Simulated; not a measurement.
Reaction: H2S (sulfane, SMILES S) + H+ → H3S+ (SMILES [SH3+])
Each species at its own B3LYP-D3(BJ)/def2-TZVP minimum.

Total energies in hartree. UHF or UKS for unpaired electrons; spin-orbit terms are left out. Correlated methods leave the cores frozen. No relativity.

```tsv
species	HF/cc-pV(T+d)Z	CCSD(T)/cc-pV(T+d)Z	HF/cc-pV(Q+d)Z	CCSD(T)/cc-pV(Q+d)Z	CCSDT(Q)/cc-pV(Q+d)Z
1: H2S (SMILES S)	-398.71493	-398.93816	-398.71899	-398.95726	-398.95839
2: H3S+ (SMILES [SH3+])	-398.99658	-399.21866	-399.00069	-399.23603	-399.23710
```

**Question.** Work out the proton affinity (0 K, harmonic B3LYP-D3(BJ) zero-point energies), positive where energy is released in kcal/mol: take Hartree-Fock from cc-pV(Q+d)Z, extrapolate the CCSD(T) correlation energy as X^-3 (X = 3, 4), and add CCSDT(Q) - CCSD(T) in cc-pV(Q+d)Z. The further terms named in the bracket sum to -0.01071 hartree. 1 hartree = 627.51 kcal/mol.

**Answer.** 
Species 1: correlation (64·(-0.23827) - 27·(-0.22323))/37 = -0.24925; step -0.00113; E1 = -398.71899 + (-0.24925) + (-0.00113) = -398.96937
H+ has no electrons: E = 0
Species 2: correlation (64·(-0.23534) - 27·(-0.22208))/37 = -0.24502; step -0.00107; E2 = -399.00069 + (-0.24502) + (-0.00107) = -399.24678
+1·E1 -1·E2 -0.01071 = 0.26670 hartree = 167.4 kcal/mol.
